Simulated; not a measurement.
in.yaml

```yaml
crystal:
  periodic: [false, false, false]
  atoms:
    - {symbol: B, position_ang: [0.000000, 0.000000, 0.000000]}
    - {symbol: Cl, position_ang: [0.000000, 0.000000, 4.204000]}
basis:
  gaussian: {orbitals: 6-31G, point_charges: [{charge: -1.00, position_ang: [4.764, -0.794, 0.584]}]}
total_charge: 1
magnetization: {spin_polarized: false, initial_magnetization: 1}
correlation: {active_space: {window: {electrons: 3, orbitals: 2}, states: [{multiplicity: 2, weights: [1, 0.5, 1, 1]}]}}
```

```sh
$ dft run in.yaml --threads 1 --pin off --events-out ev --progress --plain --max-ram 2393MiB
```

Log:

```
423 factors; integrals over basis functions are off by at most 9.6e-8 eV
mean field evaluation 1: about -13146.3490 eV, gradient 3.4e1 eV
mean field evaluation 2: about -13146.3722 eV, gradient 3.4e1 eV
mean field evaluation 4: about -13164.1152 eV, gradient 1.1e1 eV
mean field evaluation 8: about -13164.5645 eV, gradient 8.4e-1 eV
mean field evaluation 16: about -13164.5782 eV, gradient 1.3e-6 eV
mean field evaluation 32: about -13164.5761 eV, gradient 1.7e-1 eV
mean field evaluation 64: about -13164.5772 eV, gradient 2.2e-1 eV
mean field evaluation 96: about -13149.2064 eV, gradient 2.0e1 eV
mean field evaluation 128: about -13164.5460 eV, gradient 2.9e-2 eV
mean field evaluation 160: about -13164.5782 eV, gradient 3.7e-5 eV
mean field -13164.57816811 eV, -483.7893244065 hartree, gradient 5.4e-6 eV, S^2 0.750000; 10 other end points of the search recorded, 0 dependent functions left out
reference -13164.57816811 eV, -483.7893244065 hartree; 11, 10 occupied and 11, 12 virtual orbitals, 423 factors
Error: 4 states are sought, and the space of determinants holds 2 states of this symmetry and spin
```

The run gave no result to rely on (stopped by an error).

Ran on 1 thread of AMD EPYC 7R43, shared host: 0.51 s wall, 0.15 GiB peak host memory.
